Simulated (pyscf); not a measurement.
H₃C–SnH₂–F + hydrogen (H₂) -> H₃C–SnH₃ + hydrogen fluoride (HF) (four-centre exchange; singlet surface; F–Sn, H–H broken, H–Sn, F–H formed). PySCF, gas phase, ωB97X-D3(BJ)/def2-SVP geometries. Energies in eV from the separated reactants.

```tsv
level	barrier	reaction energy
PBE/def2-TZVP	1.33	+0.52
B3LYP-D3(BJ)/def2-TZVP	1.54	+0.55
PBE0-D3(BJ)/def2-TZVP	1.42	+0.42
M06-2X/def2-TZVP	___	___
ωB97M-D3(BJ)/def2-TZVP	1.55	+0.47
HF/def2-TZVP	___	+0.43
```

Question: Complete the blanks.

Answer: 
- M06-2X/def2-TZVP, barrier: 1.66
- M06-2X/def2-TZVP, reaction energy: +0.70
- HF/def2-TZVP, barrier: 2.16

The functionals in the table span 0.33 eV in this barrier, from PBE to M06-2X. At the saddle there is also a short H–Sn contact that neither side keeps. One saddle was located; it need not be the lowest between these sides. Elements past Kr carry the def2 core potentials, without spin-orbit coupling.
